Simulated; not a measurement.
System: bcc Na. Method: PBE (plane waves, PAW).

A relaxed, unreconstructed slab of the (210) face has 20 atoms, two equal faces of 39.387 Å² each and an energy of -29727.2212 eV. A bulk cell of 10 atoms with the same orientation and in-plane k mesh has -14864.1651 eV. Energies are extrapolated to zero smearing.

Settings: plane-wave cutoff 500 eV, 14×6×1 k mesh (along the axes of the cell as run), Fermi–Dirac smearing 0.1 eV, scalar-relativistic PAW data made under PBE.

Worked out: γ = (E_slab − N E_bulk per atom)/2A = [-29727.2212 − 20 × (-14864.1651/10)]/(2 × 39.387) = 0.0141 eV/Å². With 16.022 J/m² per eV/Å² this is 0.23 J/m², or 0.55 eV per surface cell and face.

The program is an electronic-structure code.
